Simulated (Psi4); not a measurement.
# B3LYP/def2-SV(P) (sweep point 1) run of [C3H5]− (SMILES C=C[CH2-])

Aim: the vertical ionisation energy of [C3H5]− at B3LYP/def2-SV(P) (sweep point 1), from 2 runs. 

The calculation is run with Psi4 1.11.

### Step 1. The system as given

The species is [C3H5]− (8 atoms), meant as a singlet with charge -1. As SMILES, `C=C[CH2-]`. The coordinates come from a GFN2-xTB relaxation. This is one conformer, not always the lowest.

Bond lengths: C1–C2 1.373 Å, C2–C3 1.374 Å, C1–H4 1.084 Å, C1–H5 1.085 Å, C2–H6 1.100 Å, C3–H7 1.084 Å, C3–H8 1.085 Å. Angles: C1–C2–C3 129.8°, C1–C2–H6 115.1°, C3–C2–H6 115.1°, C2–C1–H4 122.0°, C2–C1–H5 121.9°, C2–C3–H7 122.0°, C2–C3–H8 121.9°, H4–C1–H5 116.1°, H7–C3–H8 116.1°.

### Step 2. The energy at B3LYP/def2-SV(P) (sweep point 1)

Contents of job.dat:

```
memory 1600 mb

molecule geom {
  -1 1
  C     -0.442920     0.972840    -0.656060
  C      0.234840     0.220100     0.271580
  C      0.265400    -1.142430     0.444810
  H     -1.078560     0.521640    -1.409180
  H     -0.368470     2.055030    -0.681190
  H      0.847520     0.794620     0.981140
  H     -0.302810    -1.815020    -0.187050
  H      0.845000    -1.606780     1.235950
  symmetry c1
}

set globals {
  basis def2-SV(P)
  puream true
  scf_type pk
  dft_radial_points 99
  dft_spherical_points 590
}

energy_value, wavefunction = energy("b3lyp", return_wfn=True)
print_variables()
```

The run is started by

```bash
$ psi4 -i job.dat -o job.out -n 1
```

job.out:

```text
[...]
  Running in c1 symmetry.
[...]
  Nuclear repulsion =   64.952743080354139
[...]
  Multiplicity = 1
[...]
  Nalpha       = 12
  Nbeta        = 12
[...]
    Number of basis functions: 52
[...]
   @RKS iter   1:  -116.63614044543812   -4.09660e-02   1.77257e-02 DIIS/ADIIS
[...]
   @RKS iter   7:  -117.15743569796113   -4.70388e-07   9.29750e-07 DIIS
[...]
    Orbital Energies [Eh]
    ---------------------
    Doubly Occupied:
       1A     -9.944309     2A     -9.896982     3A     -9.896954
       4A     -0.519244     5A     -0.404418     6A     -0.300990
       7A     -0.223256     8A     -0.180976     9A     -0.134623
      10A     -0.109677    11A     -0.054104    12A      0.094059
[...]
  @RKS Final Energy:  -117.15743569796113
   => Energetics <=
    Nuclear Repulsion Energy =             64.9527430803541392
    One-Electron Energy =                -290.4006886101591363
    Two-Electron Energy =                 123.1360201869107556
    DFT Exchange-Correlation Energy =     -14.8455103550668923
    Empirical Dispersion Energy =           0.0000000000000000
    VV10 Nonlocal Energy =                  0.0000000000000000
    Total Energy =                       -117.1574356979611338
[...]
 Multipole Moments:
 ------------------------------------------------------------------------------------
     Multipole            Electronic (a.u.)      Nuclear  (a.u.)        Total (a.u.)
 ------------------------------------------------------------------------------------
 L = 1.  Multiply by 2.5417464519 to convert [e a0] to [Debye]
 Dipole X            :          0.2799803           -0.1257003            0.1542800
 Dipole Y            :          0.2608836           -0.1107663            0.1501173
 Dipole Z            :          0.3194065           -0.1323011            0.1871053
 Magnitude           :                                                    0.2852121
[...]
```

It took 4.8 s on 1 thread of AMD EPYC 9R45 (Zen 5), shared host; peak memory 0.88 GiB.

### Step 3. Doublet neutral C3H5

Contents of input.dat:

```
memory 1.6 GB

molecule m {
  0 2
  C     -0.442920     0.972840    -0.656060
  C      0.234840     0.220100     0.271580
  C      0.265400    -1.142430     0.444810
  H     -1.078560     0.521640    -1.409180
  H     -0.368470     2.055030    -0.681190
  H      0.847520     0.794620     0.981140
  H     -0.302810    -1.815020    -0.187050
  H      0.845000    -1.606780     1.235950
  symmetry c1
}

set globals {
  reference            uks
  puream               true
  scf_type             pk
  dft_radial_points    99
  dft_spherical_points 590
  maxiter              150
}

E = energy("b3lyp/def2-SV(P)")
```

The run is started by

```bash
$ psi4 -i input.dat -o output.dat -n 1
```

output.dat:

```text
[...]
  Running in c1 symmetry.
[...]
  Nuclear repulsion =   64.952743080354139
[...]
  Multiplicity = 2
[...]
  Nalpha       = 12
  Nbeta        = 11
[...]
    Number of basis functions: 52
[...]
   @UKS iter   1:  -116.90209588099754   -3.06921e-01   1.25291e-02 DIIS/ADIIS
[...]
   @UKS iter  10:  -117.16357097283354   -8.77996e-09   2.41431e-07 DIIS
[...]
   @S^2 Observed:                7.791992350E-01
[...]
    Orbital Energies [Eh]
    ---------------------
    Alpha Occupied:
       1A    -10.189019     2A    -10.188402     3A    -10.188226
       4A     -0.788968     5A     -0.680846     6A     -0.552963
       7A     -0.480468     8A     -0.444064     9A     -0.394271
      10A     -0.354958    11A     -0.328046    12A     -0.203744
    Alpha Virtual:
      13A      0.042739    14A      0.072849    15A      0.096444
      16A      0.109648    17A      0.151914    18A      0.161492
      19A      0.291992    20A      0.353872    21A      0.386711
      22A      0.421994    23A      0.423831    24A      0.463988
      25A      0.483246    26A      0.527071    27A      0.549677
[...]
  @UKS Final Energy:  -117.16357097283354
   => Energetics <=
    Nuclear Repulsion Energy =             64.9527430803541392
    One-Electron Energy =                -284.4365427170631051
    Two-Electron Energy =                 116.9432866154079136
    DFT Exchange-Correlation Energy =     -14.6230579515324912
    Empirical Dispersion Energy =           0.0000000000000000
    VV10 Nonlocal Energy =                  0.0000000000000000
    Total Energy =                       -117.1635709728335399
[...]
 Multipole Moments:
 ------------------------------------------------------------------------------------
     Multipole            Electronic (a.u.)      Nuclear  (a.u.)        Total (a.u.)
 ------------------------------------------------------------------------------------
 L = 1.  Multiply by 2.5417464519 to convert [e a0] to [Debye]
 Dipole X            :          0.1383517           -0.1257003            0.0126514
 Dipole Y            :          0.1251564           -0.1107663            0.0143901
 Dipole Z            :          0.1516114           -0.1323011            0.0193103
 Magnitude           :                                                    0.0272033
[...]
```

Wall time 9.3 s (1 thread of AMD EPYC 9R45 (Zen 5), shared host); peak memory 0.88 GiB.

### Step 4. Summary of results

At B3LYP/def2-SV(P) (sweep point 1):

```
                                                              quantity          value
                                         singlet [C3H5]−: total energy  -117.15744 Eh
                                          singlet [C3H5]−: HOMO energy        2.56 eV
                                          singlet [C3H5]−: LUMO energy        7.37 eV
singlet [C3H5]−: HOMO–LUMO gap (to an unbound level, set by the basis)        4.81 eV
                                    doublet neutral C3H5: total energy  -117.16357 Eh
                                   doublet neutral C3H5: dipole moment         0.07 D
              doublet neutral C3H5: HOMO energy (highest over α and β)       -5.54 eV
               doublet neutral C3H5: LUMO energy (lowest over α and β)       -2.20 eV
                                            doublet neutral C3H5: ⟨S²⟩          0.779
                   vertical detachment energy (to the doublet neutral)      -0.167 eV
```

What this shows: The species is unbound against losing an electron at this level, by 0.17 eV (−16.1 kJ/mol); missing correlation or diffuse functions can give that sign where the real anion is bound. The HOMO (singlet [C3H5]−) lies at positive energy, 2.56 eV; only total energies tell whether the electron is bound.
